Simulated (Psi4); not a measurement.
# SiN2H6 (SMILES NN[SiH3]), step by step, part 3 of 3

Psi4 1.11. The steps go on from the part before.

**6. The doublet anion: a geometry optimisation at UCAM-B3LYP/def2-SVPD (density fitting) (run 5)**

Contents of run.py:

```python
import psi4

psi4.set_memory('1600 MB')
psi4.set_num_threads(1)
psi4.set_output_file('h6n2si.out', False)

m = psi4.geometry("""
-1 2
N     -0.560798     0.929334    -1.211233
N     -0.287993     0.712927     0.149097
Si     0.413440    -0.743332     0.776970
H      0.283966     0.907945    -1.775814
H     -1.235341     0.261285    -1.573931
H     -0.545013     1.498517     0.729917
H      1.757247    -1.002636     0.182011
H     -0.430672    -1.933244     0.463046
H      0.528108    -0.567303     2.248025
symmetry c1
""")

psi4.set_options({
    'basis': 'def2-SVPD',
    'reference': 'uks',
    'geom_maxiter': 50,
})

e_tot, wfn = psi4.optimize('CAM-B3LYP', return_wfn=True)
print('E =', round(e_tot, 9))
m.save_xyz_file('final.xyz', False)
```

Started as:

```
$ python run.py
```

h6n2si.out:

```text
Psi4 1.11 release

gradient() will perform analytic gradient computation.

   => Loading Basis Set <=

    Name: DEF2-SVPD
    Role: ORBITAL
    Keyword: BASIS

         ---------------------------------------------------------
                                   SCF
                              UKS Reference
                        1 Threads,   1525 MiB Core
         ---------------------------------------------------------

  ==> Geometry <==

    Molecular point group: c1
    Full point group: C1

    Geometry (in Angstrom), charge = -1, multiplicity = 2:

       Center              X                  Y                   Z               Mass
    ------------   -----------------  -----------------  -----------------  -----------------
         N           -0.561478251044     0.907431957322    -1.326329775320    14.003074004430
         N           -0.288673251044     0.691024957322     0.034000224680    14.003074004430
         SI           0.412759748956    -0.765234042678     0.661873224680    27.976926534650
[... 5 lines of this table left out ...]
         H            0.527427748956    -0.589205042678     2.132928224680     1.007825032230

  Running in c1 symmetry.

  Rotational constants: A =      1.03567  B =      0.17701  C =      0.16375 [cm^-1]
  Rotational constants: A =  31048.69822  B =   5306.61270  C =   4909.11977 [MHz]
  Nuclear repulsion =  116.459559482210921

  Charge       = -1
  Multiplicity = 2
  Electrons    = 35
  Nalpha       = 18
  Nbeta        = 17

  ==> Algorithm <==

  SCF Algorithm Type is DF.
  DIIS enabled.
  MOM disabled.
  Fractional occupation disabled.
  Guess Type is SAD.
  Energy threshold   = 1.00e-08
  Density threshold  = 1.00e-08
  Integral threshold = 1.00e-12

  ==> Primary Basis <==

  Basis Set: DEF2-SVPD
    Blend: DEF2-SVPD
    Number of shells: 50
    Number of basis functions: 112
    Number of Cartesian functions: 118
    Spherical Harmonics?: true
    Max angular momentum: 2

  ==> DFT Potential <==

   => LibXC <=

    Version 7.1.2

   => Composite Functional: CAM-B3LYP <=

    CAM-B3LYP Hyb-GGA Exchange-Correlation Functional

    Deriv               =              1
    GGA                 =           TRUE
    Meta                =          FALSE

    Exchange Hybrid     =           TRUE
    MP2 Hybrid          =          FALSE

   => Exchange Functionals <=

    0.3500         Becke 88 [omega = 0.3300]
    0.4600   Short-range recipe for B88 functional - erf [omega = 0.3300]

   => Exact (HF) Exchange <=

    0.4600            HF,LR [omega = 0.3300]
    0.1900               HF

   => Correlation Functionals <=

    0.1900   Vosko, Wilk & Nusair (VWN5)
    0.8100   Lee, Yang & Parr

   => LibXC Density Thresholds  <==

    XC_HYB_GGA_XC_CAM_B3LYP:  1.00E-14

   => Molecular Quadrature <=

    Radial Scheme          =       TREUTLER
    Pruning Scheme         =           NONE
    Nuclear Scheme         =       TREUTLER

    Blocking Scheme        =         OCTREE
    BS radius alpha        =              1
    Pruning alpha          =              1
    Radial Points          =             75
    Spherical Points       =            302
    Total Points           =         195573
    Total Blocks           =           1534
    Max Points             =            256
    Max Functions          =            111
    Weights Tolerance      =       1.00E-15

   => Loading Basis Set <=

    Name: (DEF2-SVPD AUX)
    Role: JKFIT
    Keyword: DF_BASIS_SCF

  ==> Integral Setup <==

  DFHelper Memory: AOs need 0.113 GiB; user supplied 0.553 GiB.
  SCF_SUBTYPE=INCORE selected. In-core MEM_DF algorithm will be used.
  Using in-core AOs.

  ==> MemDFJK: Density-Fitted J/K Matrices <==

    J tasked:                   Yes
    K tasked:                   Yes
    wK tasked:                  Yes
    Omega:                3.300E-01
    Memory [MiB]:               566
    Algorithm:                 Core
    Schwarz Cutoff:           1E-12
    Mask sparsity (%):       0.1594
    Fitting Condition:        1E-10

   => Auxiliary Basis Set <=

  Basis Set: (DEF2-SVPD AUX)
    Blend: DEF2-UNIVERSAL-JKFIT
    Number of shells: 124
    Number of basis functions: 390
    Number of Cartesian functions: 461
    Spherical Harmonics?: true
    Max angular momentum: 4

  Cached 100.0% of DFT collocation blocks in 0.565 [GiB].

  Minimum eigenvalue in the overlap matrix is 2.6904033416E-04.
  Reciprocal condition number of the overlap matrix is 3.0823396106E-05.
    Using symmetric orthogonalization.

  ==> Pre-Iterations <==

  SCF Guess: Superposition of Atomic Densities via on-the-fly atomic UHF (no occupation information).

   -------------------------
    Irrep   Nso     Nmo
   -------------------------
     A        112     112
   -------------------------
    Total     112     112
   -------------------------

  ==> Iterations <==

                           Total Energy        Delta E     RMS |[F,P]|

[... 10 lines left out ...]
   @DF-UKS iter  10:  -402.30344725638776   -2.28148e-04   1.29867e-05 DIIS
[... 18 lines left out ...]
   @Spin Contamination Metric:   8.037840746E-04
[... 58 lines left out ...]
    Empirical Dispersion Energy =           0.0000000000000000
[... 240 lines left out ...]
    Weights Tolerance      =       1.00E-15
[... 50 lines left out ...]
   @DF-UKS iter   9:  -402.30501772396917   -1.94966e-06   1.34959e-06 DIIS
[... 18 lines left out ...]
   @S   Expected:                5.000000000E-01
[... 43 lines left out ...]
 Dipole X            :         -0.4751455            0.3797904           -0.0953552
[... 212 lines left out ...]
   @DF-UKS iter   1:  -402.30525243680825   -1.98578e-02   1.87713e-04 DIIS/ADIIS
[... 10 lines left out ...]
   @DF-UKS iter  12:  -402.30608438498638   -6.14159e-09   1.06831e-07 DIIS
[... 19 lines left out ...]
    Final Occupation by Irrep:
[... 42 lines left out ...]
 Dipole Z            :          0.1546681           -0.1584912           -0.0038231
[... 212 lines left out ...]
   @DF-UKS iter   3:  -402.30628457703654   -4.80886e-05   1.07135e-05 DIIS
[... 10 lines left out ...]
   @DF-UKS iter  14:  -402.30629441651701   -6.53699e-12   3.85452e-09 DIIS
[... 28 lines left out ...]
    Two-Electron Energy =                 298.3023926528803713
[... 127 lines left out ...]
	   Step    Total Energy     Delta E     Max Force     RMS Force      Max Disp      RMS Disp
[... 118 lines left out ...]
   @DF-UKS iter   7:  -402.30651539396325   -3.98659e-06   2.58222e-06 DIIS
[... 18 lines left out ...]
   @S   Expected:                5.000000000E-01
[... 43 lines left out ...]
 Dipole X            :         -0.4596812            0.3763818           -0.0832993
[... 212 lines left out ...]
   @DF-UKS iter   1:  -402.30652760354428    3.07137e-03   8.27028e-05 DIIS
[... 10 lines left out ...]
   @DF-UKS iter  12:  -402.30680426061656   -1.19127e-09   3.70144e-08 DIIS
[... 28 lines left out ...]
    Nuclear Repulsion Energy =            115.2908496630146260
[... 122 lines left out ...]
	                                 ==> Convergence Check <==
[... 123 lines left out ...]
   @DF-UKS iter   5:  -402.30731457684254   -4.35509e-04   4.32400e-05 DIIS
[... 18 lines left out ...]
   @Spin Contamination Metric:   1.814366988E-03
[... 20 lines left out ...]
    Empirical Dispersion Energy =           0.0000000000000000
[... 197 lines left out ...]
    Weights Tolerance      =       1.00E-15
[... 48 lines left out ...]
   @DF-UKS iter   9:  -402.30856235668898   -9.52214e-08   3.79842e-07 DIIS
[... 19 lines left out ...]
    Final Occupation by Irrep:
[... 42 lines left out ...]
 Dipole Z            :         -0.6274992            0.4420408           -0.1854584
[... 255 lines left out ...]
   @DF-UKS iter   2:  -402.30896482840120   -1.01967e-03   2.91144e-04 DIIS/ADIIS
[... 10 lines left out ...]
  Energy and wave function converged.
[... 28 lines left out ...]
    DFT Exchange-Correlation Energy =     -27.5200980124229346
[... 128 lines left out ...]
	  Convergence Criteria     1.00e-06 *    3.00e-04 *             o    1.20e-03 *             o
[... 117 lines left out ...]
   @DF-UKS iter   8:  -402.31026589683097   -3.30072e-07   7.15967e-07 DIIS
[... 18 lines left out ...]
   @S   Observed:                5.000000000E-01
[... 43 lines left out ...]
 Dipole Y            :          1.8447930           -0.9186533            0.9261397
[... 194 lines left out ...]
   @DF-UKS iter   2:  -402.31027904494528   -7.95799e-05   6.78429e-05 DIIS
[... 10 lines left out ...]
  Energy and wave function converged.
[... 28 lines left out ...]
    DFT Exchange-Correlation Energy =     -27.5184825808216864
[... 128 lines left out ...]
	  Convergence Criteria     1.00e-06 *    3.00e-04 *             o    1.20e-03 *             o
[... 99 lines left out ...]
   @DF-UKS iter   8:  -402.31036337592047   -5.30815e-09   1.42931e-07 DIIS
[... 25 lines left out ...]
  @DF-UKS Final Energy:  -402.31036337856739
[... 78 lines left out ...]
    Weights Tolerance      =       1.00E-15
[... 152 lines left out ...]
   @DF-UKS iter   4:  -402.31036391168038   -1.22706e-08   4.48529e-07 DIIS
[... 18 lines left out ...]
   @S   Observed:                5.000000000E-01
[... 39 lines left out ...]
    Final Occupation by Irrep:
              A
    DOCC [    17 ]
    SOCC [     1 ]
    NA   [    18 ]
    NB   [    17 ]

  @DF-UKS Final Energy:  -402.31036392039721

   => Energetics <=

    Nuclear Repulsion Energy =            113.4022675973008631
    One-Electron Energy =                -785.2039938040309153
    Two-Electron Energy =                 297.0102741912190254
    DFT Exchange-Correlation Energy =     -27.5189119048861457
    Empirical Dispersion Energy =           0.0000000000000000
    VV10 Nonlocal Energy =                  0.0000000000000000
    Total Energy =                       -402.3103639203972079

  UHF NO Occupations:
  HONO-2 :   16  A 1.9998090
  HONO-1 :   17  A 1.9992429
  HONO-0 :   18  A 1.0000000
  LUNO+0 :   19  A 0.0007571
  LUNO+1 :   20  A 0.0001910
  LUNO+2 :   21  A 0.0001393
  LUNO+3 :   22  A 0.0000292

Computation Completed

Properties will be evaluated at   0.000000,   0.000000,   0.000000 [a0]

Properties computed using the SCF density matrix

 Multipole Moments:

 ------------------------------------------------------------------------------------
     Multipole            Electronic (a.u.)      Nuclear  (a.u.)        Total (a.u.)
 ------------------------------------------------------------------------------------

 L = 1.  Multiply by 2.5417464519 to convert [e a0] to [Debye]
 Dipole X            :         -0.9805198            0.4931747           -0.4873450
 Dipole Y            :          1.9148029           -0.9509754            0.9638275
 Dipole Z            :         -1.2663023            0.6706729           -0.5956293
 Magnitude           :                                                    1.2333868

 ------------------------------------------------------------------------------------

	total time  =         13 seconds =       0.22 minutes

         ------------------------------------------------------------
                                   SCF GRAD
         ------------------------------------------------------------

  ==> Geometry <==

    Molecular point group: c1
    Full point group: C1

    Geometry (in Angstrom), charge = -1, multiplicity = 2:

       Center              X                  Y                   Z               Mass
    ------------   -----------------  -----------------  -----------------  -----------------
         N           -0.641007690381     1.130688639770    -1.217173452034    14.003074004430
         N           -0.286587434102     0.700704743451     0.085163511242    14.003074004430
         SI           0.445808136050    -0.881053201238     0.541404607793    27.976926534650
[... 5 lines of this table left out ...]
         H            0.436975373374    -0.404269549425     2.022282038186     1.007825032230

  Nuclear repulsion =  113.402267597300863

   => Molecular Quadrature <=

    Radial Scheme          =       TREUTLER
    Pruning Scheme         =           NONE
    Nuclear Scheme         =       TREUTLER

    Blocking Scheme        =         OCTREE
    BS radius alpha        =              1
    Pruning alpha          =              1
    Radial Points          =             75
    Spherical Points       =            302
    Total Points           =         195726
    Total Blocks           =           1510
    Max Points             =            256
    Max Functions          =            111
    Weights Tolerance      =       1.00E-15

  -Total Gradient:
     Atom            X                  Y                   Z
    ------   -----------------  -----------------  -----------------
       1        0.000002007356     0.000009367298     0.000042991046
       2       -0.000013866009    -0.000022823313    -0.000022164497
       3        0.000025148327    -0.000055320172    -0.000063635118
[... 5 lines of this table left out ...]
       9        0.000007278675     0.000001941347     0.000046411251

	total time  =          4 seconds =       0.07 minutes

    			-----------------------------------------

    			 OPTKING 3.0: for geometry optimizations

    			        with contributions from

    			-----------------------------------------

	                            ===> Fragment 1 <==

	 Z (Atomic Numbers)          Masses                          Geom
	       7.000000            14.003074         -1.21132898  2.13669186 -2.30012447
	       7.000000            14.003074         -0.54157176  1.32414006  0.16093571
	      14.000000            27.976927          0.84245528 -1.66494925  1.02310643
[... 5 lines of this table left out ...]
	       1.000000             1.007825          0.82576378 -0.76395873  3.82155920

	 - Coordinate -           - BOHR/RAD -       - ANG/DEG -
	 R(1,2)           =         2.676870           1.416539
	 R(1,4)           =         1.929895           1.021256
	 R(1,5)           =         1.929942           1.021282
[... 26 lines of this table left out ...]
	 D(6,2,3,9)       =        -0.000978          -0.056044

	        --- Internal Coordinate Step in ANG or DEG, aJ/ANG or AJ/DEG ---
	-------------------------------------------------------------------------------
	           Coordinate      Previous         Force          Change          New
	           ----------      --------        ------          ------        ------
	               R(1,2)       1.41654        0.00028        0.00004       1.41658
	               R(1,4)       1.02126       -0.00003       -0.00001       1.02125
	               R(1,5)       1.02128        0.00000       -0.00001       1.02128
[... 26 lines of this table left out ...]
	           D(6,2,3,9)      -0.05604       -0.00000       -0.01588      -0.07192
	-------------------------------------------------------------------------------

	                                 ==> Convergence Check <==

	Measures of convergence in internal coordinates in au.

	Criteria marked as inactive (o), active & met (*), and active & unmet ( ).

	----------------------------------------------------------------------------------------------
	   Step    Total Energy     Delta E     Max Force     RMS Force      Max Disp      RMS Disp
	----------------------------------------------------------------------------------------------
	  Convergence Criteria     1.00e-06 *    3.00e-04 *             o    1.20e-03 *             o
	----------------------------------------------------------------------------------------------
	    16    -402.31036392   -5.42e-07 *    4.31e-05 *    1.62e-05 o    4.67e-04 *    1.96e-04 o  ~
	----------------------------------------------------------------------------------------------

Next Geometry in Ang
	Fragment 1 (Ang)

	    N  -0.6410468251   1.1307058251  -1.2172108478
	    N  -0.2865086057   0.7007807159   0.0851604990
	   Si   0.4457680475  -0.8810386638   0.5415298018
[... 5 lines of this table left out ...]
	    H   0.4369288453  -0.4041314253   2.0221699756

    Final optimized geometry and variables:
    Molecular point group: c1
    Full point group: C1

    Geometry (in Angstrom), charge = -1, multiplicity = 2:

    N           -0.641007690381     1.130688639770    -1.217173452034
    N           -0.286587434102     0.700704743451     0.085163511242
    SI           0.445808136050    -0.881053201238     0.541404607793
[... 5 lines of this table left out ...]
    H            0.436975373374    -0.404269549425     2.022282038186

[set-up sections that repeat, and orbital energies of the middle runs, are left out above]
```

The script printed:

```text
Optimizer: Optimization complete!
E = -402.31036392
```

It took 5.9 min on 1 thread of AMD EPYC 7R43 (Zen 3), shared host; peak memory 0.97 GiB.

Steps, from the record of the run:

```csv
step,energy from the first frame kept (eV),largest force (eV/Å)
0,0.0000,0.7352
1,-0.0412,0.4203
2,-0.0702,0.1648
3,-0.0759,0.1324
4,-0.0820,0.1882
5,-0.0898,0.2474
6,-0.1113,1.2478
7,-0.1376,0.6190
8,0.0833,1.4172
9,-0.0758,0.9588
10,-0.1660,0.4867
11,-0.1743,0.4071
12,-0.1840,0.1138
13,-0.1858,0.0819
14,-0.1867,0.0157
15,-0.1867,0.0045
```

After the run. Bond lengths: N1–N2 1.417 Å, N2–Si3 1.802 Å, N1–H4 1.021 Å, N1–H5 1.021 Å, N2–H6 1.018 Å, Si3–H7 1.534 Å, Si3–H8 1.534 Å, Si3–H9 1.556 Å. Some angles: N1–N2–Si3 126.9°, N1–N2–H6 111.7°, Si3–N2–H6 121.4°, N2–N1–H4 107.8°, N2–N1–H5 107.8°, N2–Si3–H7 127.9°, N2–Si3–H8 128.0°, N2–Si3–H9 88.3°, H4–N1–H5 103.8°, H7–Si3–H8 103.2°.

**7. What came out**

What follows sums up all 3 parts.

```
                                                               quantity          value
                    run 1, CAM-B3LYP/def2-SVPD: total energy at the end  -402.36617 Eh
                              run 1, CAM-B3LYP/def2-SVPD: dipole moment         0.41 D
                                run 1, CAM-B3LYP/def2-SVPD: HOMO energy       -8.42 eV
                                run 1, CAM-B3LYP/def2-SVPD: LUMO energy        1.04 eV
                              run 1, CAM-B3LYP/def2-SVPD: HOMO–LUMO gap        9.47 eV
                                    doublet cation, run 2: total energy  -402.02201 Eh
              doublet cation, run 2: HOMO energy (highest over α and β)      -15.42 eV
               doublet cation, run 2: LUMO energy (lowest over α and β)      -10.33 eV
                                            doublet cation, run 2: ⟨S²⟩          0.757
                         doublet cation, run 3: total energy at the end  -402.08963 Eh
              doublet cation, run 3: HOMO energy (highest over α and β)      -14.23 eV
               doublet cation, run 3: LUMO energy (lowest over α and β)       -7.21 eV
                                            doublet cation, run 3: ⟨S²⟩          0.755
                                     doublet anion, run 4: total energy  -402.30350 Eh
               doublet anion, run 4: HOMO energy (highest over α and β)        2.34 eV
                doublet anion, run 4: LUMO energy (lowest over α and β)        4.86 eV
                                             doublet anion, run 4: ⟨S²⟩          0.751
                          doublet anion, run 5: total energy at the end  -402.31036 Eh
               doublet anion, run 5: HOMO energy (highest over α and β)        1.23 eV
                doublet anion, run 5: LUMO energy (lowest over α and β)        5.10 eV
                                             doublet anion, run 5: ⟨S²⟩          0.752
 adiabatic electron affinity (to the doublet anion, no zero-point term)      -1.519 eV
adiabatic ionisation energy (to the doublet cation, no zero-point term)       7.525 eV
```

**Reading.** The adiabatic electron affinity (to the doublet anion, no zero-point term) is −1.52 eV (−35 kcal/mol). A negative value puts this state of the anion above the relaxed parent: the electron is not bound at this level, and such a value depends on the basis. The adiabatic ionisation energy (to the doublet cation, no zero-point term) is 7.53 eV (174 kcal/mol). The optimisation (run 1, CAM-B3LYP/def2-SVPD) took 12 steps and changed the energy by -0.012 eV. The optimisation (doublet cation, run 3) took 14 steps and changed the energy by -1.840 eV. The HOMO (doublet anion, run 4) lies at positive energy, 2.34 eV; only total energies tell whether the electron is bound.
